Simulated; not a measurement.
Input file for the program: R-r2SCAN/def2-TZVPPD on NH3 (SMILES N) with ghost functions, monomers drawn apart or pushed together. Files ending in .json are basis or fitting sets from the Basis Set Exchange.

Input:
```yaml
crystal:
  periodic: [false, false, false]
  atoms:
    - {symbol: N, position_ang: [0.29598717, 0.12897206, 0.48378762]}
    - {symbol: H, position_ang: [0.13375224, 0.82385738, 1.20355977]}
    - {symbol: H, position_ang: [0.96485550, 0.52019505, -0.16961120]}
    - {symbol: H, position_ang: [-0.57747096, 0.00290596, -0.01482641]}
basis:
  gaussian:
    orbitals: def2-TZVPPD.json
    ghost_atoms:
      - {symbol: C, position_ang: [1.10488125, -0.07508782, 5.96375579]}
      - {symbol: C, position_ang: [-0.37795529, 0.28694341, 5.99524433]}
      - {symbol: C, position_ang: [-1.27805634, -0.89370711, 5.63953927]}
      - {symbol: H, position_ang: [1.73360468, 0.78303962, 6.21062260]}
      - {symbol: H, position_ang: [1.32589786, -0.86682364, 6.68400099]}
      - {symbol: H, position_ang: [1.39372497, -0.43744255, 4.97497293]}
      - {symbol: H, position_ang: [-0.56809004, 1.11336596, 5.30146461]}
      - {symbol: H, position_ang: [-0.64326545, 0.66678069, 6.98654553]}
      - {symbol: H, position_ang: [-2.33356102, -0.61386359, 5.65569833]}
      - {symbol: H, position_ang: [-1.03990074, -1.27470465, 4.64429641]}
      - {symbol: H, position_ang: [-1.14090811, -1.71347971, 6.34919772]}
hamiltonian:
  xc: {name: r2SCAN}
scf: {lower_state_search: off}
```

It printed:

```
WARN dft: RAYON_NUM_THREADS=2 ignored (pool sized by the plan → 2); use --threads N
Functional definition: r2SCAN
these checks for a lower state are left out or cut short: stability, starts, cluster_reference, orbital_swaps, neighbouring_geometries, increment
integrals: 0.22 GiB planned
1240 factors; their error is unknown
mean field: 1.89 GiB planned
mean field evaluation 1: about -1531.9999 eV, gradient 6.1e1 eV
mean field evaluation 2: about -1519.3010 eV, gradient 9.1e1 eV
mean field evaluation 4: about -1538.8045 eV, gradient 9.4e-1 eV
mean field evaluation 8: about -1538.7996 eV, gradient 2.8e-1 eV
mean field -1538.79970534 eV, -56.5498461355 hartree, gradient 5.7e-6 eV, S^2 0.000000; 0 other end points of the search recorded, 0 dependent functions left out
reference -1538.79971507 eV, -56.5498464931 hartree; 5, 5 occupied and 330, 330 virtual orbitals, 1240 factors
Total energy: -1538.79971507 eV, -56.5498464931 hartree
Checks for a lower state left out: stability, starts, cluster_reference, orbital_swaps, neighbouring_geometries, increment
```

The run converged.

Cost: roughly 7 core-seconds.
